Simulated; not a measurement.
Reactions of `NC=C(F)F`.

Isolated molecules relaxed with PBE0-D4/def2-TZVP; ΔE leaves out vibrations. CBS: MP2 limit from def2 TZ/QZ plus the TZ coupled-cluster correction, frozen cores. This one scheme is used for every species, atoms too. Double bonds are as drawn, so ΔE can hold a change between cis and trans. No spin–orbit coupling; open shells (•) take unrestricted orbitals. Spin–orbit coupling would lower the free atoms: a little for C, F. Each species was taken in one conformer, which may not be the lowest.

```tsv
reaction	MP2/CBS(def2) (kJ/mol)	HF/CBS(def2) (kJ/mol)	CCSD(T)/CBS(def2) (kJ/mol)
`NC=C(F)F` + H₂ → `N/C=C\F` + H–F	-109	-102	-104
`NC=C(F)F` + H₂O → `N/C=C(\O)F` + H–F	-21	-9	-17
`NC=C(F)F` → 2 C• + 2 F• + 3 H• + N•	3241	2108	3142
`NC=C(F)F` → `N=CC(F)F`	-28	-44	-32
`NC=C(F)F` + HCl → `FC(F)=CCl` + NH₃	6	15	10
`NC=C(F)F` + H₂O → `OC=C(F)F` + NH₃	38	25	34
```

Largest T1 diagnostic: 0.012, for `OC=C(F)F`.

Wall times of runs on species here: PBE0-D4/def2-TZVP vibrational analysis (11 runs), 0.15 s to 4 min each. They ran on 2 to 4 threads of various AMD EPYC, Arm Neoverse and Intel Xeon processors (where recorded). Some shared hosts; development build.
